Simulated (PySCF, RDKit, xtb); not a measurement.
# CH3NaSi: from the formula to a structure, part 3 of 3

Task: start from the formula CH3NaSi, draw up candidate structures, narrow them down in stages, and characterise the one that lies lowest at 298.15 K.

xtb, the unnamed code and PySCF; isolated molecules. The steps go on from the part before.

## 16. The anion at the same geometry (PBE0/def2-TZVPD)

File job.py:

```python
from pyscf import gto, dft

mol = gto.M(
    atom=[
    ('C', (-0.298215, 0.767542, 0.486211)),
    ('Na', (1.672013, -1.604281, -1.905861)),
    ('Si', (-0.442727, -0.691674, -0.455188)),
    ('H', (-1.840084, -1.254507, -0.299417)),
    ('H', (0.633980, 1.345135, 0.519852)),
    ('H', (-1.107824, 1.194506, 1.091856)),
],
    basis='def2-tzvpd',
    max_memory=3720,
    charge=-1,
    spin=1,
    verbose=3,
)

mf = dft.UKS(mol, xc='pbe0')
mf = mf.density_fit(auxbasis='def2-universal-jkfit')
mf.conv_tol = 1e-09
mf.grids.level = 3
mf.max_cycle = 100
mf.kernel()
if not mf.converged:
    mf = mf.newton().run(mf.mo_coeff, mf.mo_occ)
for _ in range(3):
    mo, _, stable, _ = mf.stability(return_status=True)
    if stable:
        break
    mf.kernel(mf.make_rdm1(mo, mf.mo_occ))

energy = mf.e_tot
print(f'total energy: {energy:.8f} hartree')
```

On the command line:

```sh
$ OMP_NUM_THREADS=2 python job.py
```

What it wrote:

```text
WARN: HOMO -0.0993430173910994 >= LUMO -0.0993430173911101

converged SCF energy = -491.415385494014  <S^2> = 0.75044355  2S+1 = 2.0004435
<class 'pyscf.df.df_jk.DFUKS'> wavefunction is stable in the internal stability analysis
total energy: -491.41538549 hartree
```

Run time: 40 s. Hardware: 2 threads of INTEL XEON PLATINUM 8581C at 2.30GHz (Emerald Rapids), shared host; peak memory 0.61 GiB.

## 17. The triplet at the same geometry (PBE0/def2-TZVPD)

File input.py:

```python
from pyscf import gto, dft

molecule = gto.Mole()
molecule.atom = '''
C     -0.298215     0.767542     0.486211
Na     1.672013    -1.604281    -1.905861
Si    -0.442727    -0.691674    -0.455188
H     -1.840084    -1.254507    -0.299417
H      0.633980     1.345135     0.519852
H     -1.107824     1.194506     1.091856
'''
molecule.spin = 2
molecule.verbose = 3
molecule.basis = 'def2-tzvpd'
molecule.max_memory = 3720
molecule.build()

ks = dft.UKS(molecule)
ks.xc = 'pbe0'
ks = ks.density_fit(auxbasis='def2-universal-jkfit')
ks.grids.level = 3
ks.max_cycle = 100
ks.conv_tol = 1e-09
ks.kernel()
if not ks.converged:
    ks = ks.newton().run(ks.mo_coeff, ks.mo_occ)
for _ in range(3):
    mo, _, stable, _ = ks.stability(return_status=True)
    if stable:
        break
    ks.kernel(ks.make_rdm1(mo, ks.mo_occ))

etot = ks.e_tot
print('E = %.10f Eh' % etot)
```

On the command line:

```sh
$ OMP_NUM_THREADS=2 python input.py
```

What it wrote:

```text
WARN: HOMO -0.0993430173911101 >= LUMO -0.252262553807131

WARN: HOMO -0.102763379563214 >= LUMO -0.160389621436785

WARN: HOMO -0.0883893799061223 >= LUMO -0.137725062717164

WARN: HOMO -0.0956127574658763 >= LUMO -0.133816043583032

WARN: HOMO -0.101889330484468 >= LUMO -0.138452776017829

WARN: HOMO -0.104562383280559 >= LUMO -0.140248770330086

WARN: HOMO -0.104282580249464 >= LUMO -0.139684094958735

WARN: HOMO -0.104283140170455 >= LUMO -0.138849665037156

WARN: HOMO -0.104478622484372 >= LUMO -0.134828416368777

WARN: HOMO -0.103741426230954 >= LUMO -0.135545715911505

WARN: HOMO -0.104674429166476 >= LUMO -0.135912014579411

WARN: HOMO -0.103911798416203 >= LUMO -0.13488685261235

WARN: HOMO -0.1021863032553 >= LUMO -0.133297025031435

WARN: HOMO -0.10259346512402 >= LUMO -0.132916382814386

WARN: HOMO -0.101988755384607 >= LUMO -0.136348752190408

WARN: HOMO -0.101559810348234 >= LUMO -0.137671856186593

WARN: HOMO -0.101923161837717 >= LUMO -0.136889559365446

WARN: HOMO -0.10221972692415 >= LUMO -0.136906186775153

WARN: HOMO -0.102286777794053 >= LUMO -0.136772309916836

WARN: HOMO -0.102296359467655 >= LUMO -0.136809812843843

WARN: HOMO -0.102286318147068 >= LUMO -0.136878547939162

WARN: HOMO -0.102292227756939 >= LUMO -0.136886387425982

WARN: HOMO -0.102285332797963 >= LUMO -0.136864415827038

WARN: HOMO -0.10227572807427 >= LUMO -0.136904984365223

WARN: HOMO -0.102272110251342 >= LUMO -0.136894310692607

WARN: HOMO -0.102269382931959 >= LUMO -0.136894133174199

WARN: HOMO -0.1022723380205 >= LUMO -0.136894042634825

WARN: HOMO -0.102273995003788 >= LUMO -0.136892770341632

WARN: HOMO -0.102274926919278 >= LUMO -0.136893988964946

WARN: HOMO -0.102273781072389 >= LUMO -0.136893175348391

WARN: HOMO -0.102273826335578 >= LUMO -0.136892883363572

WARN: HOMO -0.10227318449482 >= LUMO -0.136892549338636

converged SCF energy = -491.276960667548  <S^2> = 2.0129047  2S+1 = 3.0085908
<class 'pyscf.df.df_jk.DFUKS'> wavefunction has an internal instability

WARN: HOMO -0.10324775807177 >= LUMO -0.131615541997132

WARN: HOMO -0.0903800729435347 >= LUMO -0.0932607647577051

WARN: HOMO -0.111269664582331 >= LUMO -0.129975619942062

WARN: HOMO -0.103991924460018 >= LUMO -0.112815925546816

WARN: HOMO -0.108009539232317 >= LUMO -0.113328408695317

WARN: HOMO -0.108595972713623 >= LUMO -0.109305849616561

converged SCF energy = -491.308287760263  <S^2> = 2.0145493  2S+1 = 3.0096839
<class 'pyscf.df.df_jk.DFUKS'> wavefunction is stable in the internal stability analysis
E = -491.3082877603 Eh
```

It took 78 s on 2 threads of INTEL XEON PLATINUM 8581C at 2.30GHz (Emerald Rapids), shared host; peak memory 0.61 GiB.

## 18. Stability of the closed-shell solution (PBE0/def2-SVP)

File input.py:

```python
from pyscf import gto, dft

mol = gto.Mole()
mol.atom = [
    ('C', (-0.298215, 0.767542, 0.486211)),
    ('Na', (1.672013, -1.604281, -1.905861)),
    ('Si', (-0.442727, -0.691674, -0.455188)),
    ('H', (-1.840084, -1.254507, -0.299417)),
    ('H', (0.633980, 1.345135, 0.519852)),
    ('H', (-1.107824, 1.194506, 1.091856)),
]
mol.verbose = 3
mol.max_memory = 3720
mol.spin = 0
mol.basis = 'def2-svp'
mol.build()

mf = dft.RKS(mol)
mf.xc = 'pbe0'
mf = mf.density_fit(auxbasis='def2-universal-jkfit')
mf.max_cycle = 100
mf.grids.level = 3
mf.kernel()
if not mf.converged:
    mf = mf.newton().run(mf.mo_coeff, mf.mo_occ)

etot = mf.e_tot
print(f'total energy: {etot:.8f} hartree')
mo_i, mo_e, stable_i, stable_e = mf.stability(internal=True, external=True, return_status=True)
print('stable: internal', stable_i, 'external', stable_e)
```

On the command line:

```sh
$ OMP_NUM_THREADS=2 python input.py
```

What it wrote:

```text
converged SCF energy = -491.182734766635
total energy: -491.18273477 hartree
<class 'pyscf.df.df_jk.DFRKS'> wavefunction is stable in the internal stability analysis
<class 'pyscf.df.df_jk.DFRKS'> wavefunction is stable in the real -> complex stability analysis
<class 'pyscf.df.df_jk.DFRKS'> wavefunction is stable in the RHF/RKS -> UHF/UKS stability analysis
stable: internal True external True
```

It took 12 s on 2 threads of INTEL XEON PLATINUM 8581C at 2.30GHz (Emerald Rapids), shared host; peak memory 0.39 GiB.

## 19. What came out

The summary covers parts 1 to 3.

| quantity | value |
| --- | --- |
| lowest structure found | C=[SiH][Na], singlet |
| next finalist | C[Si][Na], triplet, 13.6 kcal/mol higher in G |
| share at equilibrium, among the finalists | 100.0 % |
| funnel | 33 starts, 13 minima at GFN2-xTB from these starts (14 with those found later), 10 screening runs, 4 relaxed, 3 ranked |
| lowest excitation (TD-PBE0/def2-SVPD) | 2.57 eV (f = 0.005) |
| strongest of the states computed, same level | 3.27 eV (f = 0.253) |
| lowest triplet excitation, same level, Tamm-Dancoff | 2.24 eV |

**Reading.** `C=[SiH][Na]` comes out lowest. Among the finalists first place is clear (13.6 kcal/mol); structures outside the list aren't covered. r2SCAN-D4/def2-SVP, B3LYP-D4/def2-SVP and MP2/def2-TZVP already put its bonding pattern lowest among the structures in one piece; HF/STO-3G and HF/def2-TZVP favour the triplet C[Si][Na]. The search is not exhaustive (a finite list of starts, one conformer a finalist), so a lower isomer can't be ruled out. Patterns outside the rules of the enumeration were met only by chance. Bonds to the alkali or alkaline-earth atom are largely ionic, and its place along soft bends is ill-defined.
